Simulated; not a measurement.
The molecule BeH, multiplicity 2 (the spin of the measured ground state).

D_e counts from the fitted minimum to each atom's lowest state at the same level, without counterpoise.

Correlated levels freeze the inner cores; with def2 sets outer-core shells near the valence are correlated too.

The values were computed with an electronic-structure code (Gaussian basis) for Hartree–Fock, density functionals and correlated methods. Each number belongs to the level named beside it.

Task: What is the computed bond energy D_e (CCSD/aug-cc-pVQZ)?

Result: 49.5 kcal/mol

Task: Estimate the bond energy D_e that CCSD/def2-TZVPP returns for this input.

Result: 47.5 kcal/mol

Task: Predict the bond energy D_e from wB97M-V/def2-TZVPP.

Result: 49.8 kcal/mol

The program is a first-principles code.
